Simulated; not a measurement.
A geometry relaxed with B3LYP-D3(BJ)/def2-TZVP, charge 0, multiplicity 2:

```xyz
2

O      0.4883     0.0000     0.0000
H     -0.4883     0.0000     0.0000
```

Problem. Write the SMILES and the bond lengths and angles.

Solution. `[OH]`
Bonded distances (Å): O1–H2 0.977.
